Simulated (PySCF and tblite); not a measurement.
C3H6O2, numbered as in [CH3:1][CH2:2][C:3](=[O:4])[OH:5].

Conformers came from 90 starts (ETKDG and KDG, MMFF94s, GFN2-xTB); geometries are PBE0-D3(BJ)/def2-SVP. Energies: B3LYP-D3(BJ)/def2-TZVP (IEF-PCM, chloroform), with GFN2-xTB thermal terms (modes under about 100 cm⁻¹ blended into free rotors). Symmetry numbers and mirror images are counted. Conformers within 3 kcal/mol (GFN2-xTB free energy) were kept, 8 at most. GIAO shieldings: WP04/pcSseg-1 (IEF-PCM, chloroform). Shifts are against TMS (¹H), TMS (¹³C) at the same level. Programs: PySCF with density fitting and tblite.

Torsions listed: C1–C2–C3–O5, O4–C3–O5–H5. Of a mirror pair one member is shown.

| conformer | shape | weight % | dipole D |
| --- | --- | --- | --- |
| 1 | -177°, 0° | 80.4 | 2.02 |
| 2 | -51°, 0° | 19.6 | 2.21 |

How do the computed shifts compare with measured ones?


| nucleus | signal | leading conformer | average | measured | medium |
| --- | --- | --- | --- | --- | --- |
| ¹H | H1 | 1.11 | 1.14 | 1.16 | not stated per compound (mostly CDCl3 or CCl4) |
| ¹H | H2 | 2.38 | 2.35 | 2.36 | not stated per compound (mostly CDCl3 or CCl4) |
| ¹³C | C1 | 12.4 | 12.9 | 9.6 | not stated per compound (mostly CDCl3 or CCl4) |
| ¹³C | C2 | 30.6 | 31.2 | 28.5 | not stated per compound (mostly CDCl3 or CCl4) |

Measured values: Pretsch, Buehlmann, Badertscher, Structure Determination of Organic Compounds, 4th ed. (2009). Mean difference for ¹H: -0.01 ppm, scatter 0.01 ppm. Mean difference for ¹³C: 3.00 ppm, scatter 0.30 ppm. The computed shifts are unscaled and lack vibrational corrections.

The calculation behind this (11 atoms in its input) took 56 s of wall time on one thread of Arm Neoverse V2. The host was shared with other jobs.
